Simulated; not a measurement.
## Rock-salt MgSe: smallest direct gap on the k points sampled by level of theory

No measured value is used here.

| level (code) | value (eV) |
|---|---|
| LDA+SOC | 2.20 |
| BLYP | 2.71 |
| PBE | 2.57 |
| r²SCAN+SOC | 3.35 |
| HSE06+SOC | 3.42 |
| Hartree–Fock | 10.13 |
| G0W0@LDA | 3.80 ± 0.002 |

Computed values are for a static lattice. Spin–orbit coupling is included only where a level's name says +SOC; with heavier elements it mostly lowers gaps and can invert bands.  A ± on a computed value is a rough bar: the spread of its extrapolation, a floor set from checks against published values, or a statistical error. Values are at the measured cell. Cutoffs and k meshes differ between the levels. The program's density-functional and Hartree–Fock values are scalar-relativistic unless marked +SOC, with PAW data made under PBE.

The program is a first-principles code.
